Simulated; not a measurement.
The input, for the program:

```yaml
crystal:
  periodic: [false, false, false]
  atoms:
    - {symbol: Br, position_ang: [0.000000, 0.000000, 0.000000]}
    - {symbol: Be, position_ang: [0.000000, 0.000000, 4.106000]}
basis:
  gaussian: {orbitals: STO-3G, point_charges: [{charge: -1.00, position_ang: [4.900, -0.271, -0.673]}]}
total_charge: 1
magnetization: {spin_polarized: false}
correlation: {method: mp2, electrons: outside_noble_gas}
output: {forces: true}
```

```sh
$ dft run in.yaml --threads 1 --pin off --events-out ev --progress --plain --max-ram 2393MiB
```

Log:

```
232 factors; integrals over basis functions are off by at most 1.9e-5 eV
mean field evaluation 1: about -69614.5031 eV, gradient 5.7e0 eV
mean field evaluation 2: about -69614.5033 eV, gradient 5.7e0 eV
mean field evaluation 4: about -69450.1205 eV, gradient 6.0e1 eV
mean field evaluation 8: about -69626.4664 eV, gradient 7.7e-1 eV
mean field evaluation 16: about -69626.4771 eV, gradient 7.7e-7 eV
mean field evaluation 32: about -69626.4456 eV, gradient 3.2e-1 eV
mean field evaluation 64: about -69626.4747 eV, gradient 1.7e-1 eV
mean field evaluation 96: about -69626.0570 eV, gradient 1.4e0 eV
mean field evaluation 128: about -69626.4636 eV, gradient 7.3e-1 eV
mean field -69626.47711647 eV, -2558.7258395090 hartree, gradient 3.2e-6 eV, S^2 0.000000; 7 other end points of the search recorded, 0 dependent functions left out; unrestricted orbitals would lower it
unrestricted determinant -69629.06036289 eV, -2558.8207720640 hartree, S^2 1.0024
15 core orbitals not correlated: weight in the atoms' cores, before any rotation towards them, 1.000 or more for the frozen orbitals, at most 0.000 for the correlated occupied ones
reference -69626.47711647 eV, -2558.7258395090 hartree; 4, 4 occupied and 4, 4 virtual orbitals, 232 factors
second order -1.61106762 eV of doubles, -0.00000000 eV of singles
the calculation of the forces begins
WARN: the method's energy lies above the unrestricted determinant's, so it is not that of the lowest state
Total energy: -69628.08818409 eV, -2558.7850451520 hartree
Atom 0 at     0.000000     0.000000     0.000000 Å, force     0.225794    -0.012488     0.287155 eV/Å
Atom 1 at     0.000000     0.000000     4.106000 Å, force     0.117841    -0.006517    -0.433098 eV/Å
Dipole moment:     0.068795    -0.003805     2.483521 e Å
```

Forces (eV/Å):
```
Br   0.226 -0.012  0.287
Be   0.118 -0.007 -0.433
```

Ran on 1 thread of AMD EPYC 7B13, shared host: 0.45 s wall, 0.18 GiB peak host memory.
